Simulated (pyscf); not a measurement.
# Four-centre exchange: H₃C–Zn–Cl (SMILES [CH3][Zn][Cl]) + HCl (SMILES Cl) → H₃C–ZnH (SMILES [CH3][ZnH]) + Cl–Cl (SMILES ClCl)

Gas phase, singlet surface, charge 0. Bonds broken: Zn2–Cl3, Cl7–H8. Bonds formed: Zn2–H8, Cl3–Cl7. Structures and frequencies: ωB97X-D3(BJ)/def2-SVP in PySCF.

Transition state (Å):

```xyz
8

C      0.5902    -0.7432    -0.7956
Zn    -0.2859    -0.4343     0.8964
Cl     0.8118     0.8986     4.6152
H      0.1093    -0.1582    -1.5945
H      0.5433    -1.8090    -1.0669
H      1.6476    -0.4442    -0.7289
Cl    -0.7581     0.0940     3.0454
H     -1.8025    -0.4348     2.0220
```

One imaginary mode, 161i cm⁻¹; descent along it reached the two sides named, in the forms told below.

| bond | change | reactant side (Å) | saddle | product side |
|---|---|---|---|---|
| Zn2–Cl3 | breaks | 2.126 | 4.1 | 4.6 |
| Cl7–H8 | breaks | 1.286 | 1.555 | 2.480 |
| Zn2–H8 | forms | 3.2 | 1.889 | 1.566 |
| Cl3–Cl7 | forms | 3.7 | 2.361 | 2.047 |

Electronic energies relative to the separated reactants (kJ/mol):

```csv
level,barrier,reaction energy,reverse barrier
ωB97X-D3(BJ)/def2-TZVP,336.0,+323.4,12.6
PBE/def2-TZVP,259.2,+296.5,-37.3
r²SCAN/def2-TZVP,280.1,+319.5,-39.4
B3LYP-D3(BJ)/def2-TZVP,290.9,+307.8,-16.9
PBE0-D3(BJ)/def2-TZVP,294.5,+316.3,-21.8
M06-2X/def2-TZVP,320.1,+327.4,-7.3
ωB97M-D3(BJ)/def2-TZVP,332.2,+314.3,17.9
HF/def2-TZVP,416.3,+350.1,66.2
```

With ωB97M-D3(BJ)/def2-TZVP energies and thermal terms (ideal gas, 1 atm, RRHO with modes under 100 cm⁻¹ raised to 100, one conformer, R ln 2 for chiral ones without a mode under 150 cm⁻¹), in kJ/mol:

```
T (K)    ΔH‡    ΔG‡      ΔH      ΔG
-----  -----  -----  ------  ------
298    328.1  365.5  +308.7  +309.2
600    328.1  403.5  +308.1  +310.0
900    329.7  440.9  +308.5  +310.9
1200   331.7  477.6  +309.1  +311.6
```

On the reactant side the descent ends in a complex, 18.0 kJ/mol under the separated species and 354.0 kJ/mol under the saddle at ωB97X-D3(BJ)/def2-TZVP. At B3LYP-D3(BJ), M06-2X the saddle lies under the separated products, which points to a path from their complex (located at ωB97X-D3(BJ) alone), and parting the products costs more than the saddle. At PBE, r²SCAN, PBE0-D3(BJ) this geometry lies under the product side: in single points on another level's saddle the reverse barrier vanishes, and the forward threshold there is about the reaction energy. At the saddle there is also a short Cl–Zn contact that neither side keeps. The same reactants have a lower exit, to H₃C–Zn–Cl + HCl (barrier +19.2 kJ/mol at ωB97M-D3(BJ)/def2-TZVP, against +332.2 kJ/mol here). This is the saddle that the search found; another between the same sides may lie lower. Elements up to Kr have no core potential and no relativistic terms here.
